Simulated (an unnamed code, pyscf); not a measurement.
F–SiH₂–SiH₃ (SMILES F[SiH2][SiH3]) -> F–SiH₃ (SMILES F[SiH3]) + SiH₂ (SMILES [SiH2]) [singlet], a 1,1-elimination on the singlet surface: Si–Si, F–Si broken, F–Si formed. PySCF, gas phase, ωB97X-D3(BJ)/def2-SVP geometries. Wave-function energies: unnamed code, frozen core, RHF or UHF references. In kcal/mol, from the reactant's lowest minimum found.

Cost: rough CPU time of the saddle's run relative to CCSD(T)/cc-pV(D+d)Z, from one job on a shared machine, with the HF step and its search for lower states.

```tsv
level	barrier	reaction energy	cost
ωB97X-D3(BJ)/def2-TZVP	56.14	+61.40	–
M06-2X/def2-TZVP	53.02	+53.36	–
CCSD(T)/cc-pV(D+d)Z	50.90	+49.67	1
CCSDT(Q)/cc-pV(D+d)Z	?	?	200
CCSD(T)/cc-pV(T+d)Z	54.30	+52.62	7
CCSD(T)/cc-pV(Q+d)Z	?	+54.26	–
```

**Question.** Some entries are withheld; supply them.

**Answer.** 
- CCSDT(Q)/cc-pV(D+d)Z, barrier: 50.69
- CCSDT(Q)/cc-pV(D+d)Z, reaction energy: +49.72
- CCSD(T)/cc-pV(Q+d)Z, barrier: 54.79

In cc-pV(D+d)Z, going from CCSD(T) to CCSDT(Q) shifts the barrier by -0.21 and the reaction energy by +0.05 kcal/mol. With HF in the quadruple-zeta basis and the correlation energy extrapolated as X⁻³ from X = 3, 4, CCSD(T) gives 55.04 and +55.32; adding the double-zeta shift gives ΔE‡ = 54.83 and ΔE = +55.37 kcal/mol, without core correlation, relativity or geometry relaxation at these levels. On the product side the descent ends in an adduct with a F–Si contact, 9.01 kcal/mol under the separated species and 3.75 kcal/mol under the saddle at ωB97X-D3(BJ)/def2-TZVP. At ωB97X-D3(BJ)/def2-TZVP, M06-2X the saddle lies under the separated products, which points to a path from their complex (located at ωB97X-D3(BJ) alone), and parting the products costs more than the saddle. What is counted as broken (F–Si) persists as a longer contact in the product adduct; parting that adduct is a step of its own. This is the saddle that the search found; another between the same sides may lie lower.
